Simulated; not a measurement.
A first try at vertical spin-state energies of C₂H₆N₂S, SMILES N=C(N)CS, using the program's Python interface.

`run_spin.py`:
```python
'''Gap between spin states of C2H6N2S at one geometry.'''

import warnings

import dft as az

GEOMETRY = '''
N    -1.30180   -0.37050    0.97930
C    -0.13150   -0.24300    0.54840
N     0.66860   -1.29920    0.75060
C     0.45880    0.98650   -0.20830
S     0.38190    0.59590   -1.99830
H    -1.87630    0.54130    0.74120
H     0.20980   -2.12990    1.03590
H     1.42490   -1.46130    0.03070
H    -0.25030    1.85810    0.03340
H     1.40660    1.20630    0.14120
H    -0.92530    0.25870   -2.03340
'''

warnings.simplefilter('ignore', az.DeckWarning)

c2h6n2s = az.Crystal.molecule()
for line in GEOMETRY.strip().splitlines():
    symbol, *xyz = line.split()
    c2h6n2s = c2h6n2s.atom(symbol, [float(v) for v in xyz])

base = c2h6n2s.calculation()
base = base.basis(gaussian='6-31G*')
base = base.functional('b3lyp')
base = base.charge(1)
found = {}
for unpaired in [0, 2]:
    rep = base.spin('collinear', total=unpaired).run(threads=1, pin='off').report
    s = unpaired / 2
    found[unpaired] = rep['free_energy_ev']
    print(f'2S+1 = {unpaired + 1}: E = {found[unpaired]:.5f} eV, <S^2> = {abs(rep["mean_field"]["state"]["spin_squared"]):.3f} (pure state {s * (s + 1):.2f})')
lowest = min(found, key=found.get)
for unpaired, e in found.items():
    print(f'multiplicity {unpaired + 1}: {23.060548 * (e - found[lowest]):.1f} kcal/mol above the lowest')
```

```console
$ python run_spin.py
Traceback (most recent call last):
  File "run_spin.py", line 34, in <module>
    rep = base.spin('collinear', total=unpaired).run(threads=1, pin='off').report
          ~~~~~~~~~~~~~~~~~~~~~~~~~~~~~~~~~~~~~~~~~~^^^^^^^^^^^^^^^^^^^^^^
  ...
dft.GaussianBasisError: a molecule whose nuclei and cores have a total charge of 48 cannot have a net charge of 1 together with 0 unpaired electrons
$ echo $?
1
```
(Library frames cut from the traceback.)

Find the fault and give the corrected script.

The fault: the net charge is wrong for this system. The correction:

```diff
--- before
+++ after
@@ -30,3 +30,2 @@
 base = base.functional('b3lyp')
-base = base.charge(1)
 found = {}
```

After the fix:

```console
$ python run_spin.py
2S+1 = 1: E = -15986.20031 eV, <S^2> = 0.000 (pure state 0.00)
2S+1 = 3: E = -15981.48959 eV, <S^2> = 2.006 (pure state 2.00)
multiplicity 1: 0.0 kcal/mol above the lowest
multiplicity 3: 108.6 kcal/mol above the lowest
```

Total energies depend on the basis set; only differences at equal settings carry meaning. The geometry is a force-field or estimated start, not a minimum of this method, and the basis set is short of its limit. All parts are taken at fixed geometry, without zero-point energy. b3lyp holds the VWN-RPA fit, as in Gaussian; the form of ORCA and Turbomole is b3lyp5. Wall time of the script: 26 s on 1 thread of Arm Neoverse V2, with other jobs on the host, peak memory 0.31 GiB.
